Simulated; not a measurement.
# CHSi (doublet): the correlation ladder at distance Si1–C2 = 1.896 Å, 6-31G

Aim: climb from Hartree-Fock through coupled cluster and multireference methods for CHSi (doublet) at one geometry and basis, and see what each rung misses.

Program: an electronic-structure code, Gaussian basis. Level of theory: 6-31G, core rule «outside noble gas», up to 6 orbitals frozen. These are calculated values, not measurements.

The runs, in order: UHF; CCSD(T) on ROHF; CCSD(T) on UHF; BCCD(T) on ROHF; CISD; CCSDT(Q) on ROHF; CCSDT(Q) on UHF; CISDTQ; CCSDTQ on ROHF; CASSCF and MRCISD+Q, 3 electrons in 3 orbitals; CASSCF and NEVPT2, 3 electrons in 3 orbitals; CASSCF and MRCISD+Q, 9 electrons in 9 orbitals; CASSCF and NEVPT2, 9 electrons in 9 orbitals; Full CI.

33 further runs of the same task are left out: 8 for a known fault of the program, 23 that didn't finish, 2 set aside as unsound or not needed.

## 1. What is computed

The geometry derives from a PBE0/def2-TZVP stationary point (not a proven minimum). One bond is set to the value named and the two fragments are kept rigid.

3 atoms, charge 0, spin multiplicity 2.

Atoms are counted from 1 here; the program's logs count them from 0.

Bond lengths: Si1–C2 1.896 Å, Si1–H3 1.500 Å. Angles: C2–Si1–H3 180.0°.

## 2. UHF

The input, in.yaml:

```yaml
crystal:
  periodic: [false, false, false]
  atoms:
    - {symbol: Si, position_ang: [0.000000, 0.000000, 0.132156]}
    - {symbol: C, position_ang: [0.000000, 0.000000, -1.763844]}
    - {symbol: H, position_ang: [0.000000, 0.000000, 1.631689]}
basis:
  gaussian: {orbitals: 6-31G}
magnetization: {spin_polarized: true, initial_magnetization: 1}
hamiltonian: {xc: hf}
output: {orbitals: {seedname: orbitals}}
```

The run is started by

```sh
$ dft run in.yaml --threads 1 --pin off --events-out ev --progress --plain --max-ram 2393MiB
```

Further steps of the session: CCSD(T) on ROHF; CCSD(T) on UHF; BCCD(T) on ROHF; CISD; CCSDT(Q) on ROHF; CCSDT(Q) on UHF; CISDTQ; CCSDTQ on ROHF; CASSCF and MRCISD+Q, 3 electrons in 3 orbitals; CASSCF and NEVPT2, 3 electrons in 3 orbitals; CASSCF and MRCISD+Q, 9 electrons in 9 orbitals; CASSCF and NEVPT2, 9 electrons in 9 orbitals; Full CI.

**Question.** What will the summary of the whole plan be? Wanted: FCI below the RHF energy; RMP2 from FCI; UMP2 from FCI; RCCSD from FCI; RCCSD(T) from FCI; UCCSD(T) from FCI; RCCSDT(Q) from FCI; UCCSDT(Q) from FCI; NEVPT2 pair from FCI.

**Answer**, as computed:

| quantity | value |
| --- | --- |
| FCI below the RHF energy | -5.0839 eV |
| RMP2 from FCI | +1229.4 meV |
| UMP2 from FCI | +1895.4 meV |
| RCCSD from FCI | +373.3 meV |
| RCCSD(T) from FCI | +73.5 meV |
| UCCSD(T) from FCI | +140.5 meV |
| RCCSDT(Q) from FCI | +6.2 meV |
| UCCSDT(Q) from FCI | +18.5 meV |
| NEVPT2 pair from FCI | +985.6 meV |
| MRCISD+Q pair from FCI | +150.9 meV |
| NEVPT2 valence from FCI | +302.8 meV |
| levels within 1 kcal/mol (43 meV) | RCCSDT(Q), UCCSDT(Q), RCCSDTQ, MRCISD valence, MRCISD+Q valence |
| T1 diagnostic | 0.090 |
| effectively unpaired electrons | 1.32 |

**Reading.** RCCSD(T) lands +73.5 meV from the yardstick (1.4 % of the correlation energy). CCSD(T) misses by +73.5 meV on the restricted determinant and by +140.5 meV on the unrestricted one; the two need not hold the same state or core. The occupations show some static correlation. Of the multireference levels listed MRCISD+Q valence comes nearest in total energy (+10.9 meV), which doesn't show that its space is the better one. Coupled cluster took another determinant than the lowest Hartree-Fock one. These misses are within one basis, not against nature; the frozen cores of restricted and unrestricted runs differ, which can shift their rows.

Time and hardware: 14 timed runs behind this (inputs of 3 atoms) took 0.51 s to 2.2 min of wall time each (median 3.8 s), on one thread of Arm Neoverse V1. Among them: BCCD(T)/6-31G, 1.9 s; CCSD(T)/6-31G (2 runs), 2.1 to 4 s each; CCSDT(Q)/6-31G (2 runs), 5.5 to 7.5 s each; CCSDTQ/6-31G, 47 s. This isn't a like-for-like benchmark. The hosts were shared, and the program was a development build.
